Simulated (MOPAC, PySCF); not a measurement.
C24 cage, neutral singlet in the gas phase. The multiplicity was assumed; other spin states weren't computed. The geometry has D6 symmetry (within 0.05 Å) and had no frequency check at the DFT level, so a distortion to lower symmetry isn't ruled out.

Cartesian coordinates (Å):
```xyz
24

C      2.2941     0.0786     0.3807
C      1.4166     0.0605     1.6327
C      1.9949    -1.1365    -0.3783
C      1.2148    -1.9473     0.3806
C      0.7599    -1.1972     1.6326
C      1.9815     1.1589    -0.3787
C      0.6558     1.2579     1.6320
C      1.0789     2.0261     0.3797
C      1.2278    -0.7127    -1.6312
C      1.2312     0.7060    -1.6314
C      0.0133    -2.2955    -0.3791
C     -0.0026    -1.4189    -1.6317
C     -0.6575    -1.2572     1.6318
C     -1.0793    -2.0260     0.3793
C     -0.7617     1.1978     1.6313
C     -1.4183    -0.0598     1.6313
C     -0.0129     2.2953    -0.3800
C     -1.2152     1.9474     0.3786
C      0.0043     1.4184    -1.6322
C     -1.2295    -0.7066    -1.6325
C     -1.2260     0.7121    -1.6328
C     -1.9810    -1.1590    -0.3804
C     -2.2945    -0.0784     0.3783
C     -1.9945     1.1363    -0.3808
```
Charge 0, spin multiplicity 1.

All levels are single points at this geometry (CAM-B3LYP-D3(BJ)/def2-SVP); Pople sets use spherical d functions. Orbital energies aren't observables, and empty levels follow the basis.

| level | HOMO (eV) | LUMO (eV) | gap (eV) | dipole (D) | vertical IE, Delta-SCF (eV) |
|---|---|---|---|---|---|
| CAM-B3LYP-D3(BJ)/def2-SVP in PySCF | -7.26 | -2.93 | 4.33 | 0.00 | 7.84 |
| PBE-D3(BJ)/def2-SVP in PySCF | -5.35 | -4.74 | 0.62 | 0.00 | – |
| PBE0-D3(BJ)/def2-SVP in PySCF | -6.25 | -4.09 | 2.16 | 0.00 | 7.76 |
| B3LYP/6-31G* in PySCF | -5.64 | -3.76 | 1.88 | 0.00 | 7.35 |
| PBE/6-31G* in PySCF | -5.04 | -4.42 | 0.61 | 0.00 | – |
| HF/6-31G* in PySCF | -7.48 | -0.38 | 7.10 | 0.00 | – |
| AM1 in MOPAC | -9.60 | -3.11 | 6.49 | 0.00 | – |
| PM3 in MOPAC | -9.43 | -3.11 | 6.32 | 0.00 | – |
| PM7 in MOPAC | -9.68 | -3.11 | 6.57 | 0.00 | – |
